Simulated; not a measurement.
Program: an electronic-structure code.

The input (input.yaml):

```yaml
crystal:
  periodic: [false, false, false]
  atoms:
    - { symbol: Si, position_ang: [0.000289, 0.0, -0.19182] }
    - { symbol: H, position_ang: [7.8e-05, 0.0, 1.289429] }
    - { symbol: H, position_ang: [1.395063, 0.0, -0.688396] }
    - { symbol: H, position_ang: [-0.696992, 1.207847, -0.688698] }
    - { symbol: H, position_ang: [-0.696992, -1.207847, -0.688698] }
    - { symbol: H, position_ang: [0.150289, 0.1, -0.19182] }
magnetization:
  spin_polarized: true
  initial_magnetization: 1
basis:
  gaussian: { orbitals: def2-SVP }
hamiltonian:
  xc: { name: BHLYP }
  dispersion: d4
neb:
  order_check: false
  images: 7
  f_tol: 0.03
  max_iterations: 8
  initial_path: linear
  final_atoms:
    - { symbol: Si, position_ang: [0.00054237, 0.0, -0.56894818] }
    - { symbol: H, position_ang: [-4.566e-05, 0.0, 2.89716884] }
    - { symbol: H, position_ang: [1.41179215, 0.0, -1.01975581] }
    - { symbol: H, position_ang: [-0.70526583, 1.222279, -1.01919136] }
    - { symbol: H, position_ang: [-0.70526583, -1.222279, -1.01919136] }
    - { symbol: H, position_ang: [-0.00035521, 0.0, 3.65131786] }
```

Command:

```bash
$ dft run input.yaml --threads 1 --pin off --max-ram 2048MiB --backend cpu --events-out ev --progress --plain --runs-dir out
```

Problem. What happens when this is run, and what is wrong with the input?

Solution. The last atom was typed 0.18 Å from the first. The program accepted the input, but its numbers aren't properties of this system. The run ended unconverged.

```
WARN: NEB end point (image 0): max|allowed force component| = 3.672e3 eV/Å (the criterion of neb.relax_end_points is 1.000e-2). That is over neb.f_tol: it is no minimum, so the barrier can be far off. Relax it first
NEB end point (image 8): max|allowed force component| = 6.820e-3 eV/Å (the criterion of neb.relax_end_points is 1.000e-2)
NEB iter   1: max|band force component| = 7.245e1 eV/Å  barrier→ = 0.0000 eV  barrier← = 452.9052 eV  Δτ_max = 0.2000 Å  (226 SCF iters)
NEB iter   2: max|band force component| = 1.953e1 eV/Å  barrier→ = 0.0000 eV  barrier← = 452.9052 eV  Δτ_max = 0.2000 Å  (179 SCF iters)
NEB iter   3: max|band force component| = 8.493e0 eV/Å  barrier→ = 0.0000 eV  barrier← = 452.9052 eV  Δτ_max = 0.1937 Å  (175 SCF iters)
NEB iter   4: max|band force component| = 2.631e0 eV/Å  barrier→ = 0.0000 eV  barrier← = 452.9052 eV  Δτ_max = 0.1968 Å  (167 SCF iters)
NEB iter   5: max|band force component| = 2.032e0 eV/Å  barrier→ = 0.0000 eV  barrier← = 452.9052 eV  Δτ_max = 0.1982 Å  (170 SCF iters)
NEB iter   6: max|band force component| = 1.150e0 eV/Å  barrier→ = 0.0000 eV  barrier← = 452.9052 eV  Δτ_max = 0.1984 Å  (162 SCF iters)
NEB iter   7: max|band force component| = 7.141e-1 eV/Å  barrier→ = 0.0000 eV  barrier← = 452.9052 eV  Δτ_max = 0.1976 Å  (160 SCF iters)
NEB iter   8: max|band force component| = 3.435e0 eV/Å  barrier→ = 0.0000 eV  barrier← = 452.9052 eV  Δτ_max = 0.1019 Å  (168 SCF iters)
Error: NEB band did not converge after 8 iterations: max|band force component| = 3.44e0 eV/Å (threshold 3.0e-2); raise `neb.max_iterations` in a new run, which can start from the last band evaluated (`neb.initial_path`, with `crystal.atoms` and `neb.final_atoms` set to its first and last images), …
```

Cost: the BHLYP-D4/def2-SVP path search behind this (6 atoms in its input) lasted 48 s of wall time on one thread of Intel Xeon Platinum 8488C (Sapphire Rapids), with a peak memory of 0.12 GiB. The host was shared, and the program was a development build.
